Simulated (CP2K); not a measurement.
# IPEA1-xTB run of CH5BN (SMILES C[B]N), part 2 of 2

CP2K 2026.2.

## (3) The distorted shape, same level

molecule.xyz reads:

```xyz
8

C     -0.721586     0.744714    -0.404317
B     -0.232006    -0.785061    -0.305936
N      0.854102    -1.066842     0.517212
H     -1.791244     0.836860    -0.712814
H     -0.210889     1.402198    -1.219280
H     -0.590177     1.325308     0.525851
H      1.322402    -0.434753     1.119105
H      1.348398    -1.981060     0.650625
```

calc.inp reads:

```
&GLOBAL
    PROJECT calc
    RUN_TYPE ENERGY_FORCE
    PRINT_LEVEL MEDIUM
&END GLOBAL

&FORCE_EVAL
    METHOD QS
    &DFT
        CHARGE 0
        MULTIPLICITY 2
        UNRESTRICTED_KOHN_SHAM T
        &QS
            METHOD XTB
            EPS_DEFAULT 1.0E-10
            &XTB
                GFN_TYPE TBLITE
                &TBLITE
                    METHOD IPEA1
                &END TBLITE
                CHECK_ATOMIC_CHARGES F
            &END XTB
        &END QS
        &POISSON
            PERIODIC NONE
            POISSON_SOLVER ANALYTIC
        &END POISSON
        &SCF
            SCF_GUESS ATOMIC
            EPS_SCF 1.0E-07
            MAX_SCF 150
            ADDED_MOS 8
            &DIAGONALIZATION
                ALGORITHM STANDARD
            &END DIAGONALIZATION
            &MIXING
                METHOD DIRECT_P_MIXING
                ALPHA 0.4
            &END MIXING
            &SMEAR ON
                METHOD FERMI_DIRAC
                ELECTRONIC_TEMPERATURE [K] 300
            &END SMEAR
        &END SCF
        &PRINT
            &MOMENTS
                PERIODIC F
                REFERENCE COM
                MAX_MOMENT 1
            &END MOMENTS
            &MO ON
                ENERGIES T
                OCCUPATION_NUMBERS T
                NDIGITS 6
                &EACH
                    QS_SCF 0
                &END EACH
                ADD_LAST NUMERIC
            &END MO
            &HIRSHFELD OFF
            &END HIRSHFELD
        &END PRINT
    &END DFT
    &SUBSYS
        &CELL
            ABC [angstrom] 13.1 13.4 12.3
            PERIODIC NONE
        &END CELL
        &TOPOLOGY
            COORD_FILE_NAME molecule.xyz
            COORD_FILE_FORMAT XYZ
            &CENTER_COORDINATES
            &END CENTER_COORDINATES
        &END TOPOLOGY
    &END SUBSYS
    &PRINT
        &FORCES ON
        &END FORCES
    &END PRINT
&END FORCE_EVAL
```

Started as:

```bash
OMP_NUM_THREADS=1 cp2k.psmp calc.inp > calc.out
```

Output:

```text
CP2K| version string:                                       CP2K version 2026.2
 CP2K| Input file name                                                  calc.inp

 GLOBAL| Basis set file name                                           BASIS_SET
 GLOBAL| Potential file name                                           POTENTIAL
 GLOBAL| Coordinate file name                                       molecule.xyz
 GLOBAL| Method name                                                        CP2K
 GLOBAL| Project name                                                       calc
 GLOBAL| Run type                                                   ENERGY_FORCE
 GLOBAL| FFT library                                                       FFTW3
 GLOBAL| Diagonalization library                                       ScaLAPACK
 GLOBAL| Global print level                                               MEDIUM
 GLOBAL| Total number of message passing processes                             1
 GLOBAL| Number of threads for this process                                    1
 GLOBAL| CPU model name                                                  UNKNOWN

 CELL| Volume [angstrom^3]:                                          2159.142000
 CELL| Vector a [angstrom]:      13.100     0.000     0.000   |a| =    13.100000
 CELL| Vector b [angstrom]:       0.000    13.400     0.000   |b| =    13.400000
 CELL| Vector c [angstrom]:       0.000     0.000    12.300   |c| =    12.300000
 CELL| Angle (b,c), alpha [degree]:                                    90.000000
 CELL| Angle (a,c), beta  [degree]:                                    90.000000
 CELL| Angle (a,b), gamma [degree]:                                    90.000000
 CELL| Numerically orthorhombic:                                             YES
 CELL| Periodicity                                                          NONE

 GENERATE|  Preliminary Number of Bonds generated:                             0
 GENERATE|  Achieved consistency in connectivity generation.

                  #####   #####        #     #   #     #       #
                 #     # #     #      #    ##### #     #   # #####  ####
                 #     # #           #       #   ###   #       #   #    #
                 #     #  #####     #        #   #  #  #   #   #   ######
                 #   # #       #   #         #   #   # #   #   #   #
                 #    #  #     #  #          #   #  #  # # #   #    #   #
                  #### #  #####  #           #   ###   ##  #   #     ###

                                   IPEA1-xTB
                                 Version 0.0

 xTB| Parameter file                                             xTB1_parameters
 xTB| Basis expansion STO-NG                                                   6
 xTB| Basis expansion STO-NG for Hydrogen                                      4
 xTB| Repulsive pair potential accuracy                               0.1000E-09
 xTB| Repulsive enhancement factor                                      0.000000
 xTB| Halogen interaction potential                                            T
 xTB| Halogen interaction potential cutoff radius                         20.000
 xTB| Nonbonded interactions                                                   F
 xTB| vdW potential type:                                              DFTD3(BJ)
 xTB| D3 Dispersion: Parameter                                         dftd3.dat
 xTB| Huckel constants ks kp kd                        1.850     2.250     2.000
 xTB| Huckel constants ksp k2sh                                  2.080     2.850
 xTB| Mataga-Nishimoto exponent                                            2.000
 xTB| Repulsion potential exponent                                         1.500
 xTB| Coordination number scaling kcn(s) kcn(p) kc     0.006    -0.003    -0.005
 xTB| Electronegativity scaling                                           -0.007
 xTB| Halogen potential scaling kxr kx2                          1.300     0.440
 xTB| SCC mixer:                                                       AUTO
 xTB| tblite accuracy:                                                 1.000E+00
 xTB| tblite SCC mixer damping:                                            0.400
 xTB| tblite SCC mixer iterations:                                           250
 xTB| tblite SCC mixer memory:                                               250
 xTB| tblite SCC mixer solver:                                         GVD
 xTB| tblite SCC mixer omega0:                                         1.000E-02
 xTB| tblite SCC mixer min weight:                                     1.000E+00
 xTB| tblite SCC mixer max weight:                                     1.000E+05
 xTB| tblite SCC mixer weight factor:                                  1.000E-02

 ATOMIC KIND INFORMATION

  1. Atomic kind: C                                     Number of atoms:       1

     Orbital Basis Set                                                 C _STO-9G

       Number of orbital shell sets:                                           3
       Number of orbital shells:                                               3
       Number of primitive Cartesian functions:                               21
       Number of Cartesian basis functions:                                    5
       Number of spherical basis functions:                                    5
       Norm type:                                                              3

     AE Potential information for                                         Carbon
       Gaussian exponent of the core charge distribution:               3.373250
       Electronic configuration (s p d ...):                       2   2   0   0

[... 124 lines left out ...]
  Step     Update method      Time    Convergence         Total energy    Change
[... 22 lines left out ...]
  *** SCF run converged in    20 steps ***

  Core Hamiltonian energy:                                    -10.71863626682571
  Repulsive potential energy:                                   0.16679100409696
  Electrostatic energy:                                         0.02734864312750
  Self-consistent dispersion energy:                            0.00000000000000
  Non-self consistent dispersion energy:                       -0.00166998121948
  Correction for halogen bonding:                               0.00000000000000
  Electronic entropic energy:                                  -0.00000051414830
  Fermi energy:                                                -0.34196684871643

  Total energy:                                               -10.53200646297724
  Total energy (extrapolated to T->0):                        -10.53200620590309

 MULLIKEN POPULATION ANALYSIS

 # Atom  Element  Kind  Atomic population (alpha,beta)   Net charge  Spin moment
      1   C          1           2.090621     2.003652    -0.094273     0.086969
      2   B          2           1.876694     1.157573    -0.034266     0.719121
      3   N          3           2.664289     2.629476    -0.293765     0.034813
[... 4 lines of this table left out ...]
      8   H          4           0.458492     0.386387     0.155120     0.072105
 # Total charge and spin         8.999977     8.000023    -0.000000

 TB_DIPOLE| Dipole type                                             non-periodic
 TB_DIPOLE| Ref. Point [Bohr]      12.83528050      12.60654717      11.69151672
 TB_DIPOLE| Moment [a.u.]           0.44489347      -0.02649010       0.35576901
 TB_DIPOLE| Moment [Debye]          1.13080630      -0.06733112       0.90427453
 TB_DIPOLE| Derivative [a.u.]       0.00000000       0.00000000       0.00000000

 MO| ALPHA EIGENVALUES AND OCCUPATION NUMBERS
 MO|
 MO|  Index      Eigenvalue [a.u.]        Eigenvalue [eV]             Occupation
 MO|      1              -0.949859             -25.846990               1.000000
 MO|      2              -0.767560             -20.886369               1.000000
 MO|      3              -0.632921             -17.222656               1.000000
[... 21 lines of this table left out ...]
 MO|     25              16.967064             461.697289               0.000000
 MO| Sum:                                                               8.999977
 MO| E(Fermi):           -0.341967 a.u.         -9.305391 eV

 MO| BETA EIGENVALUES AND OCCUPATION NUMBERS
 MO|
 MO|  Index      Eigenvalue [a.u.]        Eigenvalue [eV]             Occupation
 MO|      1              -0.941802             -25.627749               1.000000
 MO|      2              -0.759349             -20.662924               1.000000
 MO|      3              -0.622382             -16.935874               1.000000
[... 12 lines of this table left out ...]
 MO|     16               0.261885               7.126259               0.000000
 MO| Sum:                                                               8.000023
 MO| E(Fermi):           -0.341967 a.u.         -9.305391 eV

 ENERGY| Total FORCE_EVAL ( QS ) energy [hartree]            -10.532006462977240

 FORCES| Atomic forces [hartree/bohr]
 FORCES|   Atom     x               y               z               |f|
 FORCES|      1 -8.62011627E-03  2.55328649E-02 -3.99539947E-02   4.81928966E-02
 FORCES|      2  2.52059412E-02  1.73424109E-02  1.36334142E-02   3.34958008E-02
 FORCES|      3 -1.50375378E-02 -5.06035702E-02 -2.73262981E-02   5.94438847E-02
[... 5 lines of this table left out ...]
 FORCES| Sum    -4.85722573E-17 -1.56125113E-16  1.05818132E-16
 FORCES| Total atomic force                                       1.94760859E-16

 MEMORY| Estimated peak process memory [MiB]                                 143

 -------------------------------------------------------------------------------
 ----                             MULTIGRID INFO                            ----
 -------------------------------------------------------------------------------
 total grid count     :          5550              cutoff [a.u.]            1.00

 -------------------------------------------------------------------------------
 -                                                                             -
 -                                T I M I N G                                  -
 -                                                                             -
 -------------------------------------------------------------------------------
 SUBROUTINE                       CALLS  ASD         SELF TIME        TOTAL TIME
                                MAXIMUM       AVERAGE  MAXIMUM  AVERAGE  MAXIMUM
 CP2K                                 1  1.0    0.004    0.004    0.100    0.100
 qs_forces                            1  2.0    0.000    0.000    0.082    0.082
 qs_energies                          1  3.0    0.000    0.000    0.077    0.077
 scf_env_do_scf                       1  4.0    0.000    0.000    0.070    0.070
 scf_env_do_scf_inner_loop           20  5.0    0.003    0.003    0.070    0.070
 qs_scf_new_mos                      20  6.0    0.000    0.000    0.059    0.059
 cp_dbcsr_plus_fm_fm_t               44  7.9    0.001    0.001    0.036    0.036
 calculate_dm_sparse                 42  7.0    0.000    0.000    0.035    0.035
 dbcsr_multiply_generic              44  8.9    0.002    0.002    0.027    0.027
 make_m2s                            88  9.9    0.001    0.001    0.014    0.014
 copy_dbcsr_to_fm                    80  7.5    0.001    0.001    0.013    0.013
 qs_diis_b_step                      19  7.0    0.000    0.000    0.011    0.011
 dbcsr_complete_redistribute        167  9.2    0.006    0.006    0.011    0.011
 qs_init_subsys                       1  2.0    0.002    0.002    0.010    0.010
 copy_fm_to_dbcsr                    87  8.9    0.000    0.000    0.007    0.007
 -------------------------------------------------------------------------------

 -------------------------------------------------------------------------------
```

Run time: 0.51 s. Hardware: 1 thread of Arm Neoverse N1, shared host; peak memory 0.14 GiB.

## (4) What came out

What follows sums up all 2 parts.

At IPEA1-xTB:

| quantity | value |
| --- | --- |
| first shape: total energy | -10.54075 Eh |
| first shape: dipole moment (from atomic charges alone) | 1.31 D |
| first shape: HOMO energy (highest over α and β) | -9.31 eV |
| first shape: LUMO energy (lowest over α and β) | -8.79 eV |
| first shape: largest force on an atom | 1.132 eV/Å |
| distorted shape: total energy | -10.53201 Eh |
| distorted shape: dipole moment (from atomic charges alone) | 1.45 D |
| distorted shape: HOMO energy (highest over α and β) | -9.58 eV |
| distorted shape: LUMO energy (lowest over α and β) | -9.03 eV |
| distorted shape: largest force on an atom | 3.057 eV/Å |
| energy change with the atoms displaced | 0.238 eV |

**Reading.** With the atoms displaced the energy rises by 0.24 eV (23.0 kJ/mol). The first shape isn't relaxed at this level, so the change isn't measured from a minimum. The largest force (first shape) is 1.13 eV/Å: the shape isn't a stationary point for this species at this level. The dipole (first shape) comes from point charges on the atoms alone, without atomic dipoles, so it is partial. The dipole (distorted shape) comes from point charges on the atoms alone, without atomic dipoles, so it is partial.
